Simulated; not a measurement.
Species: As, charge 0, quartet.

Total energies in hartree. UHF or UKS for unpaired electrons; spin-orbit terms are left out. Correlated methods leave the cores frozen (noble-gas shells, and filled d and f shells in the p block). No relativity.

```tsv
species	HF/aug-cc-pVTZ	CCSD(T)/aug-cc-pVTZ	HF/aug-cc-pVQZ	CCSD(T)/aug-cc-pVQZ	CCSDT(Q)/aug-cc-pVQZ
1: As (quartet)	-2234.23721	-2234.32687	-2234.23957	-2234.33265	-2234.33330
2: As+ (triplet)	-2233.89025	-2233.96199	-2233.89274	-2233.96690	-2233.96735
```

### Question
Work out the first ionisation energy (As+ (triplet) against As (quartet)) in eV: take Hartree-Fock from aug-cc-pVQZ, extrapolate the CCSD(T) correlation energy as X^-3 (X = 3, 4), and add CCSDT(Q) - CCSD(T) in aug-cc-pVQZ. 1 hartree = 27.211 eV.

### Answer

Species 1: correlation (64·(-0.09308) - 27·(-0.08966))/37 = -0.09558; step -0.00065; E1 = -2234.23957 + (-0.09558) + (-0.00065) = -2234.33580
Species 2: correlation (64·(-0.07416) - 27·(-0.07174))/37 = -0.07593; step -0.00045; E2 = -2233.89274 + (-0.07593) + (-0.00045) = -2233.96912
-1·E1 +1·E2 = 0.36668 hartree = 9.98 eV. Measured: 9.79 eV (NIST values in pymatgen's periodic table), between the lowest fine-structure levels. The composite differs from it by +0.19 eV; core, relativistic and spin-orbit terms are not in it. Most of the gap is spin-orbit coupling: it puts the lowest level of As+ (3P0) well below the average of its triplet term, while the quartet ground state of As (4S) has no first-order splitting.
